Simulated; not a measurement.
## Molecular dynamics of C3H7FN2

Input:

```yaml
crystal:
  periodic: [false, false, false]
  atoms:
    - { symbol: C, position_ang: [-0.441649, -1.380741, -1.480126] }
    - { symbol: "N", position_ang: [0.245834, -0.344198, -1.098359] }
    - { symbol: C, position_ang: [-0.214921, 0.190567, 0.286958] }
    - { symbol: C, position_ang: [1.007362, 0.094718, 1.252429] }
    - { symbol: "N", position_ang: [-0.624134, 1.638958, 0.132337] }
    - { symbol: F, position_ang: [-1.305043, -0.512283, 0.785058] }
    - { symbol: H, position_ang: [-1.245962, -1.842052, -0.877939] }
    - { symbol: H, position_ang: [-0.22184, -1.834266, -2.458892] }
    - { symbol: H, position_ang: [0.762737, 0.587199, 2.202161] }
    - { symbol: H, position_ang: [1.875061, 0.58861, 0.798381] }
    - { symbol: H, position_ang: [1.254302, -0.958094, 1.440069] }
    - { symbol: H, position_ang: [0.229377, 2.097668, -0.286892] }
    - { symbol: H, position_ang: [-1.300724, 1.639013, -0.680384] }
basis:
  gaussian: { orbitals: STO-3G }
hamiltonian:
  xc: pbe0
md:
  timestep: 0.5
  n_steps: 249
  ensemble: nvt_langevin
  temperature: 300.0
  initial_velocities: maxwell_boltzmann
  seed: 940790
  friction: 0.05
scf:
  lower_state_search: "off"
```

Launched with:

```bash
$ dft run input.yaml --threads 1 --pin off --max-ram 2048MiB --backend cpu --events-out ev --progress --plain --runs-dir out
```

It starts from a relaxed structure.

Output, in part (one step line in 5, the closing report, with atoms numbered from 0):

```
md step     0: t =     0.00 fs  T =   276.9 K  F+E_penalty+E_count = -8794.77251157 eV  E_kin = 0.465336 eV  (13 SCF iters)
md step     5: t =     2.50 fs  T =   192.3 K  F+E_penalty+E_count = -8794.64521486 eV  E_kin = 0.323119 eV  (20 SCF iters)
md step    10: t =     5.00 fs  T =   125.5 K  F+E_penalty+E_count = -8794.59708035 eV  E_kin = 0.210886 eV  (21 SCF iters)
md step    15: t =     7.50 fs  T =   151.2 K  F+E_penalty+E_count = -8794.55339724 eV  E_kin = 0.254123 eV  (21 SCF iters)
md step    20: t =    10.00 fs  T =   174.2 K  F+E_penalty+E_count = -8794.54230638 eV  E_kin = 0.292728 eV  (21 SCF iters)
md step    25: t =    12.50 fs  T =   123.7 K  F+E_penalty+E_count = -8794.45300498 eV  E_kin = 0.207922 eV  (21 SCF iters)
md step    30: t =    15.00 fs  T =   176.2 K  F+E_penalty+E_count = -8794.56373995 eV  E_kin = 0.296128 eV  (19 SCF iters)
md step    35: t =    17.50 fs  T =   166.7 K  F+E_penalty+E_count = -8794.55686242 eV  E_kin = 0.280177 eV  (20 SCF iters)
md step    40: t =    20.00 fs  T =   217.2 K  F+E_penalty+E_count = -8794.54465797 eV  E_kin = 0.364923 eV  (21 SCF iters)
md step    45: t =    22.50 fs  T =   132.4 K  F+E_penalty+E_count = -8794.46913170 eV  E_kin = 0.222523 eV  (21 SCF iters)
md step    50: t =    25.00 fs  T =   135.1 K  F+E_penalty+E_count = -8794.45191339 eV  E_kin = 0.226937 eV  (21 SCF iters)
md step    55: t =    27.50 fs  T =   211.8 K  F+E_penalty+E_count = -8794.57104044 eV  E_kin = 0.355896 eV  (21 SCF iters)
md step    60: t =    30.00 fs  T =   258.3 K  F+E_penalty+E_count = -8794.52458987 eV  E_kin = 0.434029 eV  (20 SCF iters)
md step    65: t =    32.50 fs  T =   235.9 K  F+E_penalty+E_count = -8794.49952441 eV  E_kin = 0.396427 eV  (20 SCF iters)
md step    70: t =    35.00 fs  T =   201.6 K  F+E_penalty+E_count = -8794.44067766 eV  E_kin = 0.338763 eV  (21 SCF iters)
md step    75: t =    37.50 fs  T =   219.9 K  F+E_penalty+E_count = -8794.42843479 eV  E_kin = 0.369493 eV  (20 SCF iters)
md step    80: t =    40.00 fs  T =   273.8 K  F+E_penalty+E_count = -8794.44751062 eV  E_kin = 0.460128 eV  (21 SCF iters)
md step    85: t =    42.50 fs  T =   312.7 K  F+E_penalty+E_count = -8794.48912588 eV  E_kin = 0.525517 eV  (20 SCF iters)
md step    90: t =    45.00 fs  T =   364.7 K  F+E_penalty+E_count = -8794.49766803 eV  E_kin = 0.612861 eV  (20 SCF iters)
md step    95: t =    47.50 fs  T =   268.1 K  F+E_penalty+E_count = -8794.33731747 eV  E_kin = 0.450511 eV  (21 SCF iters)
md step   100: t =    50.00 fs  T =   259.5 K  F+E_penalty+E_count = -8794.15784965 eV  E_kin = 0.436032 eV  (20 SCF iters)
md step   105: t =    52.50 fs  T =   363.7 K  F+E_penalty+E_count = -8794.26551855 eV  E_kin = 0.611126 eV  (21 SCF iters)
md step   110: t =    55.00 fs  T =   297.6 K  F+E_penalty+E_count = -8794.32003884 eV  E_kin = 0.500082 eV  (21 SCF iters)
md step   115: t =    57.50 fs  T =   308.8 K  F+E_penalty+E_count = -8794.50258874 eV  E_kin = 0.518839 eV  (21 SCF iters)
md step   120: t =    60.00 fs  T =   183.6 K  F+E_penalty+E_count = -8794.30597880 eV  E_kin = 0.308543 eV  (20 SCF iters)
md step   125: t =    62.50 fs  T =   258.9 K  F+E_penalty+E_count = -8794.40202600 eV  E_kin = 0.435049 eV  (21 SCF iters)
md step   130: t =    65.00 fs  T =   242.6 K  F+E_penalty+E_count = -8794.39658924 eV  E_kin = 0.407615 eV  (21 SCF iters)
md step   135: t =    67.50 fs  T =   319.4 K  F+E_penalty+E_count = -8794.49407456 eV  E_kin = 0.536672 eV  (20 SCF iters)
md step   140: t =    70.00 fs  T =   208.6 K  F+E_penalty+E_count = -8794.43329818 eV  E_kin = 0.350511 eV  (21 SCF iters)
md step   145: t =    72.50 fs  T =   187.0 K  F+E_penalty+E_count = -8794.41242526 eV  E_kin = 0.314289 eV  (20 SCF iters)
md step   150: t =    75.00 fs  T =   304.8 K  F+E_penalty+E_count = -8794.45837700 eV  E_kin = 0.512190 eV  (19 SCF iters)
md step   155: t =    77.50 fs  T =   249.6 K  F+E_penalty+E_count = -8794.35683465 eV  E_kin = 0.419445 eV  (20 SCF iters)
md step   160: t =    80.00 fs  T =   306.8 K  F+E_penalty+E_count = -8794.42484156 eV  E_kin = 0.515534 eV  (20 SCF iters)
md step   165: t =    82.50 fs  T =   331.3 K  F+E_penalty+E_count = -8794.36359828 eV  E_kin = 0.556785 eV  (19 SCF iters)
md step   170: t =    85.00 fs  T =   407.8 K  F+E_penalty+E_count = -8794.49208290 eV  E_kin = 0.685305 eV  (20 SCF iters)
md step   175: t =    87.50 fs  T =   375.6 K  F+E_penalty+E_count = -8794.43002489 eV  E_kin = 0.631150 eV  (20 SCF iters)
md step   180: t =    90.00 fs  T =   317.0 K  F+E_penalty+E_count = -8794.34278154 eV  E_kin = 0.532678 eV  (20 SCF iters)
md step   185: t =    92.50 fs  T =   231.5 K  F+E_penalty+E_count = -8794.24733863 eV  E_kin = 0.389056 eV  (20 SCF iters)
md step   190: t =    95.00 fs  T =   192.5 K  F+E_penalty+E_count = -8794.24111397 eV  E_kin = 0.323454 eV  (19 SCF iters)
md step   195: t =    97.50 fs  T =   195.8 K  F+E_penalty+E_count = -8794.31633776 eV  E_kin = 0.329021 eV  (20 SCF iters)
md step   200: t =   100.00 fs  T =   245.0 K  F+E_penalty+E_count = -8794.43406378 eV  E_kin = 0.411666 eV  (20 SCF iters)
md step   205: t =   102.50 fs  T =   285.6 K  F+E_penalty+E_count = -8794.44761414 eV  E_kin = 0.479951 eV  (20 SCF iters)
md step   210: t =   105.00 fs  T =   232.5 K  F+E_penalty+E_count = -8794.46107366 eV  E_kin = 0.390641 eV  (21 SCF iters)
md step   215: t =   107.50 fs  T =   224.6 K  F+E_penalty+E_count = -8794.33135138 eV  E_kin = 0.377442 eV  (21 SCF iters)
md step   220: t =   110.00 fs  T =   319.3 K  F+E_penalty+E_count = -8794.37731410 eV  E_kin = 0.536485 eV  (20 SCF iters)
md step   225: t =   112.50 fs  T =   283.3 K  F+E_penalty+E_count = -8794.44571189 eV  E_kin = 0.476064 eV  (20 SCF iters)
md step   230: t =   115.00 fs  T =   281.7 K  F+E_penalty+E_count = -8794.52577813 eV  E_kin = 0.473303 eV  (20 SCF iters)
md step   235: t =   117.50 fs  T =   302.9 K  F+E_penalty+E_count = -8794.54605693 eV  E_kin = 0.509038 eV  (20 SCF iters)
md step   240: t =   120.00 fs  T =   279.8 K  F+E_penalty+E_count = -8794.50122012 eV  E_kin = 0.470118 eV  (19 SCF iters)
md step   245: t =   122.50 fs  T =   262.4 K  F+E_penalty+E_count = -8794.47849363 eV  E_kin = 0.440863 eV  (20 SCF iters)
md step   249: t =   124.50 fs  T =   197.7 K  F+E_penalty+E_count = -8794.44697451 eV  E_kin = 0.332224 eV  (20 SCF iters)
Total energy: -8794.44699341 eV, -323.1899659174 hartree
Atom 0 at    -0.098304    -1.430930    -1.437887 Å, force    -0.519400    -3.434274    -1.372247 eV/Å
Atom 1 at     0.256128    -0.246189    -1.176081 Å, force     0.616662     3.391123     0.524104 eV/Å
Atom 2 at    -0.205885     0.217269     0.238572 Å, force     1.245456     0.096674     0.361149 eV/Å
Atom 3 at     1.058559     0.302528     1.198224 Å, force    -0.413320    -0.074513    -0.692459 eV/Å
Atom 4 at    -0.793082     1.593965     0.285094 Å, force     0.456525     1.147278    -0.733036 eV/Å
Atom 5 at    -1.155198    -0.659491     0.689060 Å, force    -0.693591    -0.608758     0.714322 eV/Å
Atom 6 at    -0.593554    -2.136611    -0.716104 Å, force     0.084854     0.463850    -0.551556 eV/Å
Atom 7 at     0.128474    -1.821836    -2.475831 Å, force    -0.183798     0.138891     1.092338 eV/Å
Atom 8 at     0.713052     0.403603     2.223865 Å, force    -0.047048     0.051472     0.382731 eV/Å
Atom 9 at     1.653216     1.159982     0.916319 Å, force     0.079563     0.842347    -0.036580 eV/Å
Atom 10 at     1.756788    -0.516387     1.106484 Å, force    -0.052956    -1.068517    -0.018042 eV/Å
Atom 11 at     0.040991     2.245413     0.098494 Å, force    -0.852108    -0.535513     0.094292 eV/Å
Atom 12 at    -1.413592     1.755836    -0.564757 Å, force     0.279161    -0.410059     0.234984 eV/Å
Dipole moment:     0.119422    -0.064701    -0.080619 e Å
```

The run went to its last step. A run of 0.12 ps of so small a system gives no equilibrium averages. Limits of this set-up: minimal basis.

The same pairs are bonded in the first frame and the last. Pairs count as bonded within 1.25 times the sum of covalent radii (0.12 Å more for H–H).

Last frame:

```xyz
13
Properties=species:S:1:pos:R:3
C -0.098 -1.431 -1.438
N 0.256 -0.246 -1.176
C -0.206 0.217 0.239
C 1.059 0.302 1.198
N -0.793 1.594 0.285
F -1.155 -0.659 0.689
H -0.594 -2.137 -0.716
H 0.129 -1.822 -2.476
H 0.713 0.404 2.224
H 1.653 1.160 0.916
H 1.757 -0.516 1.107
H 0.041 2.245 0.099
H -1.414 1.756 -0.565
```

Time of the run: 11 min on 1 CPU thread of a shared host.
